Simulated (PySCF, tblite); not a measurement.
# C₂H₂F₃NO: Lewis adducts, NMR shifts, part 4 of 4

tblite 0.8.0 and PySCF 2.14.0. Atoms count from 0. Earlier steps stand in the parts before.

## Step 28: Lewis adducts: M06-2X/ma-def2-TZVP

This step combines the energies above: geometries from PBE0-D3(BJ)/ma-def2-SVP, zero-point and thermal terms from PBE0-D3(BJ)/ma-def2-SVP.

The job: settings as JSON, then the geometry in Å.

```
{"job": {"kind": "la", "atoms": [1], "partners": ["H-", "CH3-"], "geom": {"xc": "PBE0", "basis": "ma-def2-SVP", "d3": "d3bj", "grid": 1}, "hess": 1, "level": {"xc": "M06-2X", "basis": "ma-def2-TZVP", "grid": 2, "scf": {"damp": 0.5}, "solvents": ["1,4-dioxane"]}}, "charge": 0, "multiplicity": 1}
N      1.311389    -0.447275     0.017591
C      0.362872     0.455699     0.333046
O      0.530787     1.478154     0.949720
C     -1.060000     0.103009    -0.176490
F     -1.087962    -1.081353    -0.814241
F     -1.484512     1.029622    -1.026125
F     -1.908594     0.036599     0.840104
H      2.260629    -0.267692     0.320213
H      1.099309    -1.293343    -0.492621
```

Output (the driver's rows laid out field by field):

```text
Lewis adducts, M06-2X/ma-def2-TZVP // PBE0-D3(BJ)/ma-def2-SVP

row 1
  formula                 C2H3F3NO
  charge                  -1
  multiplicity            1
  smiles                  N[C@H]([O-])C(F)(F)F
  kept                    yes
  pieces                  1
  point_group             C1
  partner                 H-
  start_atom              1
  bound_to                1 C 1.138
  nearest                 1 C 1.138
  parent_bonds_kept       yes
  electronic              235.62
  enthalpy                217.46
  free_energy             185.45
  solution                1,4-dioxane 176.28
  partner_charge          0.033

row 2
  formula                 C3H5F3NO
  charge                  -1
  multiplicity            1
  smiles                  C[C@@](N)([O-])C(F)(F)F
  kept                    yes
  pieces                  1
  point_group             C1
  partner                 CH3-
  start_atom              1
  bound_to                1 C 1.553
  nearest                 1 C 1.553
  parent_bonds_kept       yes
  electronic              275.94
  enthalpy                261.25
  free_energy             211.36
  solution                1,4-dioxane 224.58
  partner_charge          -0.085
```

It took 3.1 min on 1 thread of Arm Neoverse V1, shared host.

Some single points behind these values are not shown above.

Energy given off on binding (kJ/mol, gas phase, 298 K for the thermal columns):

| partner | nearest atom | electronic | enthalpy | free energy |
| --- | --- | --- | --- | --- |
| H- | C1, 1.14 Å | 235.6 | 217.5 | 185.4 |
| CH3- | C1, 1.55 Å | 275.9 | 261.2 | 211.4 |

Enthalpies in a continuum (kJ/mol, same sign): 1,4-dioxane: H- 176.3, CH3- 224.6.

## Step 29: Single point (C2H2F3NO): BP86/ma-def2-TZVP

Geometry: PBE0-D3(BJ)/ma-def2-SVP.

The job: settings as JSON, then the geometry in Å.

```
{"job": {"kind": "sp", "xc": "BP86", "basis": "ma-def2-TZVP", "grid": 2}, "charge": 0, "multiplicity": 1}
N      1.311389    -0.447275     0.017591
C      0.362872     0.455699     0.333046
O      0.530787     1.478154     0.949720
C     -1.060000     0.103009    -0.176490
F     -1.087962    -1.081353    -0.814241
F     -1.484512     1.029622    -1.026125
F     -1.908594     0.036599     0.840104
H      2.260629    -0.267692     0.320213
H      1.099309    -1.293343    -0.492621
```

Log:

```text
coarse grid: 8824 points
cycle   1  E = -506.8821212396  dE =  1.319e+00  |g| = 1.282e+00  |ddm| = 2.391e+00
cycle   2  E = -504.7145483211  dE =  2.168e+00  |g| = 3.451e+00  |ddm| = 7.069e+00
cycle   3  E = -507.0723201298  dE = -2.358e+00  |g| = 6.764e-01  |ddm| = 6.766e+00
cycle   4  E = -507.1477184937  dE = -7.540e-02  |g| = 2.802e-01  |ddm| = 5.818e-01
cycle   5  E = -507.1608386341  dE = -1.312e-02  |g| = 7.690e-02  |ddm| = 2.285e-01
cycle   6  E = -507.1619539402  dE = -1.115e-03  |g| = 2.776e-02  |ddm| = 7.427e-02
cycle   7  E = -507.1621089204  dE = -1.550e-04  |g| = 9.278e-03  |ddm| = 1.800e-02
cycle   8  E = -507.1621243468  dE = -1.543e-05  |g| = 1.689e-03  |ddm| = 8.625e-03
cycle   9  E = -507.1621250370  dE = -6.902e-07  |g| = 7.128e-04  |ddm| = 1.543e-03
final grid: 90176 points
cycle  10  E = -507.1649481021  dE = -1.109e-04  |g| = 8.388e-03  |ddm| = 8.295e-02
cycle  11  E = -507.1648718334  dE =  7.627e-05  |g| = 2.155e-02  |ddm| = 1.684e-02
cycle  12  E = -507.1649567817  dE = -8.495e-05  |g| = 3.825e-03  |ddm| = 1.561e-02
cycle  13  E = -507.1649593344  dE = -2.553e-06  |g| = 6.793e-04  |ddm| = 2.620e-03
cycle  14  E = -507.1649594177  dE = -8.329e-08  |g| = 2.419e-04  |ddm| = 7.587e-04
cycle  15  E = -507.1649594294  dE = -1.178e-08  |g| = 4.923e-05  |ddm| = 1.992e-04
cycle  16  E = -507.1649594298  dE = -3.646e-10  |g| = 2.232e-05  |ddm| = 4.437e-05
converged SCF energy = -507.1649594298
```

Run time: 28 s. Hardware: 1 thread of Arm Neoverse V1, shared host.

## Step 30: Single point (C2H3F3NO−): BP86/ma-def2-TZVP

Geometry: PBE0-D3(BJ)/ma-def2-SVP.

The job: settings as JSON, then the geometry in Å.

```
{"job": {"kind": "sp", "xc": "BP86", "basis": "ma-def2-TZVP", "grid": 2}, "charge": -1, "multiplicity": 1}
N      0.809893    -1.027061     0.291046
C      0.613625     0.393102    -0.148734
O      1.076775     1.317872     0.643161
C     -0.918291     0.510623    -0.385654
F     -1.407191    -0.346106    -1.316897
F     -1.265089     1.737991    -0.818621
F     -1.640815     0.289071     0.733564
H      0.551223    -1.019438     1.281088
H      1.821953    -1.147584     0.306976
H      1.015760     0.394583    -1.213690
```

Log:

```text
coarse grid: 9440 points
cycle   1  E = -507.4220566565  dE =  1.066e+00  |g| = 1.388e+00  |ddm| = 2.415e+00
cycle   2  E = -501.4880260731  dE =  5.934e+00  |g| = 3.840e+00  |ddm| = 3.480e+02
cycle   3  E = -507.4635464409  dE = -5.976e+00  |g| = 1.233e+00  |ddm| = 3.476e+02
cycle   4  E = -507.7656961579  dE = -3.021e-01  |g| = 2.018e-01  |ddm| = 1.307e+00
cycle   5  E = -507.7736733671  dE = -7.977e-03  |g| = 1.581e-01  |ddm| = 2.406e+00
cycle   6  E = -507.7767181481  dE = -3.045e-03  |g| = 8.411e-02  |ddm| = 2.775e-01
cycle   7  E = -507.7780223266  dE = -1.304e-03  |g| = 1.662e-02  |ddm| = 1.374e-01
cycle   8  E = -507.7780760127  dE = -5.369e-05  |g| = 4.643e-03  |ddm| = 1.083e-01
cycle   9  E = -507.7780797433  dE = -3.731e-06  |g| = 1.358e-03  |ddm| = 6.476e-03
final grid: 95544 points
cycle  10  E = -507.7828833301  dE = -1.285e-04  |g| = 8.404e-03  |ddm| = 1.259e-01
cycle  11  E = -507.7828188448  dE =  6.449e-05  |g| = 2.056e-02  |ddm| = 1.127e-01
cycle  12  E = -507.7828930231  dE = -7.418e-05  |g| = 2.858e-03  |ddm| = 1.288e-01
cycle  13  E = -507.7828947659  dE = -1.743e-06  |g| = 8.081e-04  |ddm| = 2.848e-02
cycle  14  E = -507.7828948680  dE = -1.021e-07  |g| = 2.459e-04  |ddm| = 2.235e-03
cycle  15  E = -507.7828948768  dE = -8.812e-09  |g| = 4.530e-05  |ddm| = 4.022e-04
converged SCF energy = -507.7828948768
```

It took 29 s on 1 thread of Arm Neoverse V1, shared host.

## Step 31: Single point (H−): BP86/aug-cc-pVQZ

Geometry: atom.

The job: settings as JSON, then the geometry in Å.

```
{"job": {"kind": "sp", "xc": "BP86", "basis": "aug-cc-pVQZ", "grid": 2}, "charge": -1, "multiplicity": 1}
H      0.000000     0.000000     0.000000
```

Log:

```text
coarse grid: 624 points
cycle   1  E = -0.4725572676  dE = -2.025e-02  |g| = 2.585e-01  |ddm| = 6.325e-01
cycle   2  E = -0.3920860091  dE =  8.047e-02  |g| = 2.241e-01  |ddm| = 3.670e+00
cycle   3  E = -0.5289244834  dE = -1.368e-01  |g| = 1.298e-01  |ddm| = 3.310e+00
cycle   4  E = -0.5394305594  dE = -1.051e-02  |g| = 7.965e-02  |ddm| = 2.623e-01
cycle   5  E = -0.5405052146  dE = -1.075e-03  |g| = 7.085e-02  |ddm| = 3.927e-02
cycle   6  E = -0.5446407173  dE = -4.136e-03  |g| = 3.404e-03  |ddm| = 3.084e-01
cycle   7  E = -0.5446490885  dE = -8.371e-06  |g| = 1.296e-03  |ddm| = 1.964e-02
final grid: 5376 points
cycle   8  E = -0.5449447127  dE =  3.000e-06  |g| = 2.131e-03  |ddm| = 1.437e-02
cycle   9  E = -0.5449320784  dE =  1.263e-05  |g| = 4.287e-03  |ddm| = 3.085e-02
cycle  10  E = -0.5449489000  dE = -1.682e-05  |g| = 1.146e-05  |ddm| = 2.038e-02
cycle  11  E = -0.5449489001  dE = -9.855e-11  |g| = 1.759e-06  |ddm| = 4.701e-05
converged SCF energy = -0.5449489001
```

Wall time 0.08 s (1 thread of Arm Neoverse V1, shared host).

## Step 32: Single point (C₂H₃F₃NO−): BP86/ma-def2-TZVP in tetrahydrofuran

Geometry: PBE0-D3(BJ)/ma-def2-SVP.

The job: settings as JSON, then the geometry in Å.

```
{"job": {"kind": "sp", "xc": "BP86", "basis": "ma-def2-TZVP", "grid": 2, "solvent": "tetrahydrofuran"}, "charge": -1, "multiplicity": 1}
N      0.809893    -1.027061     0.291046
C      0.613625     0.393102    -0.148734
O      1.076775     1.317872     0.643161
C     -0.918291     0.510623    -0.385654
F     -1.407191    -0.346106    -1.316897
F     -1.265089     1.737991    -0.818621
F     -1.640815     0.289071     0.733564
H      0.551223    -1.019438     1.281088
H      1.821953    -1.147584     0.306976
H      1.015760     0.394583    -1.213690
```

Log:

```text
final grid: 95544 points
cycle   1  E = -507.8666242804  dE = -1.270e-03  |g| = 8.469e-02  |ddm| = 2.819e+00
cycle   2  E = -507.8583762015  dE =  8.248e-03  |g| = 2.274e-01  |ddm| = 5.552e-01
cycle   3  E = -507.8681571675  dE = -9.781e-03  |g| = 1.691e-02  |ddm| = 4.551e-01
cycle   4  E = -507.8682094045  dE = -5.224e-05  |g| = 7.439e-03  |ddm| = 2.691e-02
cycle   5  E = -507.8682198483  dE = -1.044e-05  |g| = 1.750e-03  |ddm| = 9.314e-03
cycle   6  E = -507.8682203877  dE = -5.395e-07  |g| = 4.448e-04  |ddm| = 2.506e-03
cycle   7  E = -507.8682204218  dE = -3.404e-08  |g| = 1.266e-04  |ddm| = 1.346e-03
cycle   8  E = -507.8682204248  dE = -3.045e-09  |g| = 5.162e-05  |ddm| = 1.759e-04
converged SCF energy = -507.8682204248
```

Wall time 10 s (1 thread of Arm Neoverse V1, shared host); peak memory 1.1 GiB.

## Step 33: Single point (C2H2F3NO): BP86/ma-def2-TZVP in tetrahydrofuran

Geometry: PBE0-D3(BJ)/ma-def2-SVP.

The job: settings as JSON, then the geometry in Å.

```
{"job": {"kind": "sp", "xc": "BP86", "basis": "ma-def2-TZVP", "grid": 2, "solvent": "tetrahydrofuran"}, "charge": 0, "multiplicity": 1}
N      1.311389    -0.447275     0.017591
C      0.362872     0.455699     0.333046
O      0.530787     1.478154     0.949720
C     -1.060000     0.103009    -0.176490
F     -1.087962    -1.081353    -0.814241
F     -1.484512     1.029622    -1.026125
F     -1.908594     0.036599     0.840104
H      2.260629    -0.267692     0.320213
H      1.099309    -1.293343    -0.492621
```

Log:

```text
final grid: 90176 points
cycle   1  E = -507.1736717429  dE =  5.154e-04  |g| = 9.938e-02  |ddm| = 3.940e-01
cycle   2  E = -507.1565432184  dE =  1.713e-02  |g| = 3.144e-01  |ddm| = 2.591e-01
cycle   3  E = -507.1758305336  dE = -1.929e-02  |g| = 1.707e-02  |ddm| = 1.800e-01
cycle   4  E = -507.1758870813  dE = -5.655e-05  |g| = 8.495e-03  |ddm| = 1.440e-02
cycle   5  E = -507.1758994652  dE = -1.238e-05  |g| = 1.530e-03  |ddm| = 5.263e-03
cycle   6  E = -507.1758998622  dE = -3.970e-07  |g| = 3.700e-04  |ddm| = 9.702e-04
cycle   7  E = -507.1758998824  dE = -2.016e-08  |g| = 1.314e-04  |ddm| = 2.637e-04
cycle   8  E = -507.1758998855  dE = -3.078e-09  |g| = 3.576e-05  |ddm| = 8.966e-05
converged SCF energy = -507.1758998855
```

Run time: 9.1 s. Hardware: 1 thread of Arm Neoverse V1, shared host; peak memory 1.1 GiB.

## Step 34: Single point (H−): BP86/aug-cc-pVQZ in tetrahydrofuran

Geometry: atom.

The job: settings as JSON, then the geometry in Å.

```
{"job": {"kind": "sp", "xc": "BP86", "basis": "aug-cc-pVQZ", "grid": 2, "solvent": "tetrahydrofuran"}, "charge": -1, "multiplicity": 1}
H      0.000000     0.000000     0.000000
```

Log:

```text
final grid: 5376 points
cycle   1  E = -0.6382591681  dE = -1.964e-02  |g| = 1.321e-01  |ddm| = 1.120e+00
cycle   2  E = -0.6424429763  dE = -4.184e-03  |g| = 7.475e-02  |ddm| = 5.990e-01
cycle   3  E = -0.6459227651  dE = -3.480e-03  |g| = 6.605e-03  |ddm| = 2.439e-01
cycle   4  E = -0.6459417588  dE = -1.899e-05  |g| = 2.247e-04  |ddm| = 1.801e-02
cycle   5  E = -0.6459417776  dE = -1.887e-08  |g| = 2.757e-06  |ddm| = 5.576e-04
cycle   6  E = -0.6459417776  dE = -7.562e-12  |g| = 2.046e-07  |ddm| = 2.836e-05
converged SCF energy = -0.6459417776
```

Run time: 0.06 s. Hardware: 1 thread of Arm Neoverse V1, shared host.

## Step 35: Single point (CH₃−): BP86/ma-def2-TZVP

Geometry: PBE0-D3(BJ)/ma-def2-SVP.

The job: settings as JSON, then the geometry in Å.

```
{"job": {"kind": "sp", "xc": "BP86", "basis": "ma-def2-TZVP", "grid": 2}, "charge": -1, "multiplicity": 1}
C      0.132473    -0.101303     0.226832
H      0.872309    -0.010293    -0.598983
H     -0.683927    -0.781647    -0.101811
H     -0.300412     0.903247     0.428426
```

Log:

```text
coarse grid: 2952 points
cycle   1  E = -39.6891838161  dE = -3.128e-02  |g| = 7.013e-01  |ddm| = 1.177e+00
cycle   2  E = -38.5836771613  dE =  1.106e+00  |g| = 1.535e+00  |ddm| = 7.083e+00
cycle   3  E = -39.8469554235  dE = -1.263e+00  |g| = 1.709e-01  |ddm| = 7.041e+00
cycle   4  E = -39.8621607054  dE = -1.521e-02  |g| = 5.565e-02  |ddm| = 7.966e-01
cycle   5  E = -39.8632020411  dE = -1.041e-03  |g| = 1.352e-02  |ddm| = 1.817e-01
cycle   6  E = -39.8632565881  dE = -5.455e-05  |g| = 5.121e-03  |ddm| = 3.786e-02
cycle   7  E = -39.8632646880  dE = -8.100e-06  |g| = 1.519e-03  |ddm| = 1.062e-02
final grid: 27328 points
cycle   8  E = -39.8598161102  dE = -5.559e-06  |g| = 5.620e-03  |ddm| = 3.052e-02
cycle   9  E = -39.8597111236  dE =  1.050e-04  |g| = 1.861e-02  |ddm| = 3.892e-02
cycle  10  E = -39.8598283765  dE = -1.173e-04  |g| = 8.119e-04  |ddm| = 2.645e-02
cycle  11  E = -39.8598285879  dE = -2.115e-07  |g| = 9.808e-05  |ddm| = 2.402e-03
cycle  12  E = -39.8598285911  dE = -3.131e-09  |g| = 2.431e-05  |ddm| = 3.157e-04
converged SCF energy = -39.8598285911
```

Run time: 0.53 s. Hardware: 1 thread of Arm Neoverse V1, shared host.

## Step 36: Single point (CH3−): BP86/ma-def2-TZVP in tetrahydrofuran

Geometry: PBE0-D3(BJ)/ma-def2-SVP.

The job: settings as JSON, then the geometry in Å.

```
{"job": {"kind": "sp", "xc": "BP86", "basis": "ma-def2-TZVP", "grid": 2, "solvent": "tetrahydrofuran"}, "charge": -1, "multiplicity": 1}
C      0.132473    -0.101303     0.226832
H      0.872309    -0.010293    -0.598983
H     -0.683927    -0.781647    -0.101811
H     -0.300412     0.903247     0.428426
```

Log:

```text
final grid: 27328 points
cycle   1  E = -39.9494026678  dE = -2.252e-03  |g| = 1.253e-01  |ddm| = 5.935e-01
cycle   2  E = -39.9277937672  dE =  2.161e-02  |g| = 2.934e-01  |ddm| = 3.315e-01
cycle   3  E = -39.9545025729  dE = -2.671e-02  |g| = 3.228e-03  |ddm| = 2.337e-01
cycle   4  E = -39.9545053295  dE = -2.757e-06  |g| = 1.058e-03  |ddm| = 1.209e-02
cycle   5  E = -39.9545056592  dE = -3.297e-07  |g| = 1.357e-04  |ddm| = 1.473e-03
cycle   6  E = -39.9545056668  dE = -7.624e-09  |g| = 1.049e-05  |ddm| = 6.969e-04
converged SCF energy = -39.9545056668
```

Run time: 0.33 s. Hardware: 1 thread of Arm Neoverse V1, shared host.

## Step 37: Lewis adducts: BP86/ma-def2-TZVP

This step combines the energies above: geometries from PBE0-D3(BJ)/ma-def2-SVP, zero-point and thermal terms from PBE0-D3(BJ)/ma-def2-SVP.

The job: settings as JSON, then the geometry in Å.

```
{"job": {"kind": "la", "atoms": [1], "partners": ["H-", "CH3-"], "geom": {"xc": "PBE0", "basis": "ma-def2-SVP", "d3": "d3bj", "grid": 1}, "hess": 1, "level": {"xc": "BP86", "basis": "ma-def2-TZVP", "solvents": ["tetrahydrofuran"]}}, "charge": 0, "multiplicity": 1}
N      1.311389    -0.447275     0.017591
C      0.362872     0.455699     0.333046
O      0.530787     1.478154     0.949720
C     -1.060000     0.103009    -0.176490
F     -1.087962    -1.081353    -0.814241
F     -1.484512     1.029622    -1.026125
F     -1.908594     0.036599     0.840104
H      2.260629    -0.267692     0.320213
H      1.099309    -1.293343    -0.492621
```

Output (the driver's rows laid out field by field):

```text
Lewis adducts, BP86/ma-def2-TZVP // PBE0-D3(BJ)/ma-def2-SVP

row 1
  formula                 C2H3F3NO
  charge                  -1
  multiplicity            1
  smiles                  N[C@H]([O-])C(F)(F)F
  kept                    yes
  pieces                  1
  point_group             C1
  partner                 H-
  start_atom              1
  bound_to                1 C 1.138
  nearest                 1 C 1.138
  parent_bonds_kept       yes
  electronic              191.63
  enthalpy                173.47
  free_energy             141.45
  solution                tetrahydrofuran 103.61
  partner_charge          0.029

row 2
  formula                 C3H5F3NO
  charge                  -1
  multiplicity            1
  smiles                  C[C@@](N)([O-])C(F)(F)F
  kept                    yes
  pieces                  1
  point_group             C1
  partner                 CH3-
  start_atom              1
  bound_to                1 C 1.553
  nearest                 1 C 1.553
  parent_bonds_kept       yes
  electronic              226.05
  enthalpy                211.36
  free_energy             161.47
  solution                tetrahydrofuran 154.71
  partner_charge          -0.097
```

It took 2.5 min on 1 thread of Arm Neoverse V1, shared host.

Some single points behind these values are not shown above.

Energy given off on binding (kJ/mol, gas phase, 298 K for the thermal columns):

| partner | nearest atom | electronic | enthalpy | free energy |
| --- | --- | --- | --- | --- |
| H- | C1, 1.14 Å | 191.6 | 173.5 | 141.4 |
| CH3- | C1, 1.55 Å | 226.1 | 211.4 | 161.5 |

Enthalpies in a continuum (kJ/mol, same sign): tetrahydrofuran: H- 103.6, CH3- 154.7.

## Step 38: What came out

This closing draws on all 4 parts.

| quantity | value |
| --- | --- |
| strongest single infrared mode (GFN2-xTB) | 1832 cm⁻¹, 554 km/mol |
| zero-point energy (GFN2-xTB) | 30.0 kcal/mol |
| point group | Cs |
| rotational constants (main isotopes) | 3.81, 2.50, 2.05 GHz |
| binding enthalpy (−ΔH), H- (wB97X-D3(BJ)/ma-def2-TZVP) | 195.6 kJ/mol |
| binding enthalpy (−ΔH), CH3- (wB97X-D3(BJ)/ma-def2-TZVP) | 254.4 kJ/mol |
| shieldings of C, H, N, O, F (PBE0/pcSseg-1, a mean where the table joins atoms) | C1 24.1, C3 63.7, H8 25.5, H7 26.7, N0 153.5, O2 -73.1, F4 266.7 ppm |
| binding enthalpy (−ΔH), H- (M06-2X/ma-def2-TZVP) | 217.5 kJ/mol |
| binding enthalpy (−ΔH), CH3- (M06-2X/ma-def2-TZVP) | 261.2 kJ/mol |
| binding enthalpy (−ΔH), H- (BP86/ma-def2-TZVP) | 173.5 kJ/mol |
| binding enthalpy (−ΔH), CH3- (BP86/ma-def2-TZVP) | 211.4 kJ/mol |

In words: No mode is imaginary among the 21: a minimum at this level. The strongest single mode, at 1832 cm⁻¹, moves mainly C1 and O2. GFN2-xTB is a fitted tight-binding method: band positions and strengths are rough. Its intensities can rank the bands wrongly. The optimisation took 18 steps and gained 0.048 eV; among the close pairs (by a distance rule), C3–F6 changed most, from 1.344 to 1.326 Å (PBE0/ma-def2-SVP). At wB97X-D3(BJ)/ma-def2-TZVP the binding enthalpy (−ΔH) runs from 195.6 kJ/mol (H-) to 254.4 kJ/mol (CH3-). At PBE0/pcSseg-1: The largest span, 689 ppm, is at O2, where the paramagnetic term is -471 ppm. At M06-2X/ma-def2-TZVP the binding enthalpy (−ΔH) runs from 217.5 kJ/mol (H-) to 261.2 kJ/mol (CH3-). At BP86/ma-def2-TZVP the binding enthalpy (−ΔH) runs from 173.5 kJ/mol (H-) to 211.4 kJ/mol (CH3-).

The anion's highest level is positive in at least one run, so there the basis alone may hold the extra electron.
